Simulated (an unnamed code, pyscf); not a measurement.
HO–AlH₂ + HCl → HO–AlH₂ + HCl, a four-centre exchange on the singlet surface: H–O, Cl–H broken, H–O, Cl–H formed. Single points on ωB97X-D3(BJ)/def2-SVP structures (PySCF, gas phase). Wave-function energies: unnamed code, frozen core, RHF or UHF references. In kcal/mol, from the separated reactants.

Cost: rough CPU time of the saddle's run relative to CCSD(T)/cc-pV(D+d)Z, from one job on a shared machine, with the HF step and its search for lower states.

| level | barrier | reaction energy | cost |
|---|---|---|---|
| B3LYP-D3(BJ)/def2-TZVP | 19.26 | 0.00 | – |
| M06-2X/def2-TZVP | 19.85 | 0.00 | – |
| CCSD(T)/cc-pV(D+d)Z | 25.14 | 0.00 | 1 |
| CCSDT(Q)/cc-pV(D+d)Z | (withheld) | 0.00 | 200 |
| CCSD(T)/cc-pV(T+d)Z | 23.47 | 0.00 | 7 |
| CCSD(T)/cc-pV(Q+d)Z | (withheld) | 0.00 | – |

Question: Complete the blanks.

Answer: 
- CCSDT(Q)/cc-pV(D+d)Z, barrier: 25.07
- CCSD(T)/cc-pV(Q+d)Z, barrier: 21.99

In cc-pV(D+d)Z, going from CCSD(T) to CCSDT(Q) shifts the barrier by -0.07 and the reaction energy by 0.00 kcal/mol. With HF in the quadruple-zeta basis and the correlation energy extrapolated as X⁻³ from X = 3, 4, CCSD(T) gives 20.93 and 0.00; adding the double-zeta shift gives ΔE‡ = 20.86 and ΔE = 0.00 kcal/mol, without core correlation, relativity or geometry relaxation at these levels. On the reactant side the descent ends in a complex, 6.62 kcal/mol under the separated species and 28.08 kcal/mol under the saddle at ωB97X-D3(BJ)/def2-TZVP. On the product side the descent ends in a complex, 6.61 kcal/mol under the separated species and 28.07 kcal/mol under the saddle at ωB97X-D3(BJ)/def2-TZVP. The same reactants have a lower exit, to HO–AlH–Cl + H₂ (barrier -0.33 kcal/mol at ωB97M-D3(BJ), against +20.82 kcal/mol here). This is the saddle that the search found; another between the same sides may lie lower.
